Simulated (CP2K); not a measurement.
# CH4Si (SMILES C[SiH]) at AM1

What is the energy change on altering one bond length of CH4Si at AM1? 

The results are computed with CP2K 2026.2.

5 further runs of the same task are left out: 1 that didn't finish, 4 set aside as unsound or not needed.

## Step 1: The molecule

The species is CH4Si (6 atoms), meant as a singlet with charge 0. As SMILES, `C[SiH]`. The shape is that of a PBE0-D4/def2-TZVP optimisation.

Bond lengths: C1–Si2 1.892 Å, C1–H3 1.098 Å, C1–H4 1.091 Å, C1–H5 1.098 Å, Si2–H6 1.531 Å. Angles: C1–Si2–H6 94.2°, Si2–C1–H3 109.7°, Si2–C1–H4 113.8°, Si2–C1–H5 109.5°, H3–C1–H4 109.0°, H3–C1–H5 105.5°, H4–C1–H5 109.0°.

## Step 2: The energy at AM1

Contents of gas.inp:

```
&force_eval
  method QS
  &dft
    &qs
      method AM1
      eps_default 1.0E-10
      &se
        &coulomb
          cutoff [angstrom] 50
          rc_range [angstrom] 0
        &end coulomb
        &exchange
          cutoff [angstrom] 50
          rc_range [angstrom] 0
        &end exchange
      &end se
    &end qs
    &poisson
      periodic NONE
      poisson_solver ANALYTIC
    &end poisson
    ! SCF settings
    &scf
      scf_guess ATOMIC
      eps_scf 1.0E-06
      max_scf 30
      &ot
        minimizer DIIS
        preconditioner FULL_ALL
      &end ot
      &outer_scf
        eps_scf 1.0E-06
        max_scf 10
      &end outer_scf
    &end scf
    &print
      &moments
        periodic F
        reference COM
        max_moment 1
      &end moments
      &mo_cubes
        nlumo 1
        nhomo -1
        write_cube F
      &end mo_cubes
      &hirshfeld OFF
      &end hirshfeld
    &end print
  &end dft
  ! structure
  &subsys
    &cell
      abc 14.1 14.9 14.5
      periodic NONE
    &end cell
    &coord
      UNIT bohr
      C     -0.1766894    -0.6916398    -0.6997656
      Si     1.7334458     0.3964645     2.1208396
      H     -2.1862242    -0.7749767    -0.1931300
      H      0.4062911    -2.5239182    -1.4418610
      H     -0.0453534     0.7218754    -2.2124913
      H      0.2687191     2.8723837     2.4264083
    &end coord
    &topology
      &center_coordinates
      &end center_coordinates
    &end topology
  &end subsys
&end force_eval

&global
  project_name gas
  run_type ENERGY
  print_level MEDIUM
&end global
```

On the command line:

```console
$ OMP_NUM_THREADS=1 cp2k.psmp -i gas.inp -o gas.out
```

Log:

```text
CP2K| version string:                                       CP2K version 2026.2
[...]
 GLOBAL| Method name                                                        CP2K
[...]
 GLOBAL| Run type                                                         ENERGY
[...]
                             - Atoms:                                          6
[...]
                             - Spherical basis functions:                     12
[...]
 Number of electrons:                                                         12
[...]
     1 OT DIIS     0.15E+00    0.0     0.55184234        -7.2652850227 -7.27E+00
[...]
    18 OT DIIS     0.15E+00    0.0     0.00000054        -9.7180770746 -2.70E-11
  *** SCF run converged in    18 steps ***
  Core-core repulsion energy [eV]:                            370.74648118413205
  Core Hamiltonian energy [eV]:                              -394.23807082097971
  Two-electron integral energy [eV]:                         -481.90147197288013
  Electronic energy [eV]:                                    -635.18880680741972
  Total energy [eV]:                                         -264.44232562328773
  Atomic reference energy [eV]:                               266.55139559273738
  Heat of formation [kcal/mol]:                                48.63631276476143
[...]
 SE_DIPOLE| Moment [Debye]          0.80097870      -0.03181706       0.82123802
 SE_DIPOLE| Derivative [a.u.]       0.00000000       0.00000000       0.00000000
 *** WARNING in qs_scf_post_se.F:140 :: Printing of MO cube files not ***
 *** implemented for Semi-Empirical method.                           ***
 ENERGY| Total FORCE_EVAL ( QS ) energy [hartree]             -9.718077074553969
[...]
```

It took 1.5 s on 1 thread of AMD EPYC 9R45 (Zen 5), shared host; peak memory 0.19 GiB.

## Step 3: The distorted shape

Contents of qs.inp:

```
&GLOBAL
    PROJECT qs
    RUN_TYPE ENERGY
    PRINT_LEVEL MEDIUM
&END GLOBAL
&FORCE_EVAL
    METHOD QS
    &DFT
        CHARGE 0
        MULTIPLICITY 1
        ! Quickstep
        &QS
            METHOD AM1
            EPS_DEFAULT 1.0E-10
            &SE
                &COULOMB
                    CUTOFF [angstrom] 50
                    RC_RANGE [angstrom] 0
                &END COULOMB
                &EXCHANGE
                    CUTOFF [angstrom] 50
                    RC_RANGE [angstrom] 0
                &END EXCHANGE
            &END SE
        &END QS
        &POISSON
            PERIODIC NONE
            POISSON_SOLVER ANALYTIC
        &END POISSON
        ! self-consistent field
        &SCF
            SCF_GUESS ATOMIC
            EPS_SCF 1.0E-06
            MAX_SCF 30
            &OT ON
                MINIMIZER DIIS
                PRECONDITIONER FULL_ALL
            &END OT
            &OUTER_SCF
                EPS_SCF 1.0E-06
                MAX_SCF 10
            &END OUTER_SCF
        &END SCF
        &PRINT
            &MOMENTS
                PERIODIC F
                REFERENCE COM
                MAX_MOMENT 1
            &END MOMENTS
            &MO_CUBES
                NLUMO 1
                NHOMO -1
                WRITE_CUBE F
            &END MO_CUBES
            &HIRSHFELD OFF
            &END HIRSHFELD
        &END PRINT
    &END DFT
    ! structure
    &SUBSYS
        &CELL
            ABC [angstrom] 15.4 14.9 14.5
            PERIODIC NONE
        &END CELL
        &COORD
            UNIT bohr
            C      2.2346862    -0.5916373    -1.3077113
            Si     4.1448213     0.4964670     1.5128939
            H     -2.1862242    -0.7749767    -0.1931300
            H      2.8176667    -2.4239158    -2.0498067
            H      2.3660221     0.8218778    -2.8204370
            H      2.6800946     2.9723861     1.8184627
        &END COORD
        &TOPOLOGY
            &CENTER_COORDINATES
            &END CENTER_COORDINATES
        &END TOPOLOGY
    &END SUBSYS
&END FORCE_EVAL
```

On the command line:

```console
$ OMP_NUM_THREADS=1 cp2k.psmp -i qs.inp -o qs.out
```

Log:

```text
CP2K| version string:                                       CP2K version 2026.2
[...]
 GLOBAL| Method name                                                        CP2K
[...]
 GLOBAL| Run type                                                         ENERGY
[...]
                             - Atoms:                                          6
[...]
                             - Spherical basis functions:                     12
[...]
 Number of electrons:                                                         12
[...]
     1 OT DIIS     0.15E+00    0.0     0.48593554        -7.4836015030 -7.48E+00
[...]
     7 OT DIIS     0.15E+00    0.0     0.00000083        -9.5042184708 -3.16E-10
  *** SCF run converged in     7 steps ***
  Core-core repulsion energy [eV]:                            341.06344044560996
  Core Hamiltonian energy [eV]:                              -385.59740568538888
  Two-electron integral energy [eV]:                         -428.17794364938220
  Electronic energy [eV]:                                    -599.68637751007998
  Total energy [eV]:                                         -258.62293706447002
  Atomic reference energy [eV]:                               266.55139559273738
  Heat of formation [kcal/mol]:                               182.83461161028825
[...]
 SE_DIPOLE| Moment [Debye]          0.81182192       0.01661287       0.82539846
 SE_DIPOLE| Derivative [a.u.]       0.00000000       0.00000000       0.00000000
 *** WARNING in qs_scf_post_se.F:140 :: Printing of MO cube files not ***
 *** implemented for Semi-Empirical method.                           ***
 ENERGY| Total FORCE_EVAL ( QS ) energy [hartree]             -9.504218470761735
[...]
```

Wall time 1.2 s (1 thread of AMD EPYC 9R45 (Zen 5), shared host); peak memory 0.19 GiB.

## Step 4: Summary of results

At AM1:

| quantity | value |
| --- | --- |
| first shape: total energy | -9.71808 Eh |
| first shape: dipole moment | 1.15 D |
| first shape: heat of formation | 48.6 kcal/mol |
| distorted shape: total energy | -9.50422 Eh |
| distorted shape: dipole moment | 1.16 D |
| distorted shape: heat of formation | 182.8 kcal/mol |
| energy change with the C1–H3 bond stretched from 1.098 to 2.415 Å | 5.819 eV |

In words: One bond (distorted shape) is far stretched, which a spin-restricted single reference describes badly. With the C1–H3 bond stretched from 1.098 to 2.415 Å the energy rises by 5.82 eV (134 kcal/mol). The first shape isn't relaxed at this level, so the change isn't measured from a minimum. A restricted reference can't describe the breaking bond well at this length.
